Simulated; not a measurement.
## SiP⁺, singlet: vertical spin and charge gaps

Geometry (PBE0/def2-TZVP stationary point for this spin):

```xyz
2

Si    0.0000    0.0000    0.0000
P     0.0000    0.0000    2.2330
```

Basis 6-31G. Correlated methods freeze the noble-gas cores. Active spaces: valence = (8e, 8o) chosen from the atoms' valence shells.

Gaps are energies of the second state less the first, at fixed atoms, for a selection of the levels run; each method lands on the state that its own search finds for that charge and spin.

Triplet less singlet: -0.766 eV at full CI (singlet B1, triplet B2, in C2v).

Large singles or doubles amplitudes warn of static correlation in the SiP⁺ triplet.

By full CI's occupations no single determinant describes the singlet well.

| level | gap (eV) | error (meV) |
| --- | --- | --- |
| CISDTQ | -0.816 | -50 |
| CASSCF (valence space) | -0.803 | -37 |
| NEVPT2 (valence space) | -0.775 | -9 |
| MRCISD (valence space) | -0.765 | 1 |
| MRCISD+Q (valence space) | -0.764 | 2 |

For one of the two states the restricted determinant has another symmetry than the lowest full-CI state, so methods that keep it describe a higher state and are left out.

Full CI is exact within this basis and frozen core; it isn't the basis-set limit.

Run times: 49 timed runs behind this (inputs of 2 atoms) needed 0.7 to 39 s of wall time each (median 4.9 s), on one thread of Arm Neoverse V1. Of these: PBE0/6-31G (3 runs), 1.4 to 5.5 s each; PBE/6-31G (2 runs), 2 to 6 s each. The times give a sense of scale, and aren't a controlled comparison. The hosts were shared with other jobs. The program was a development build.
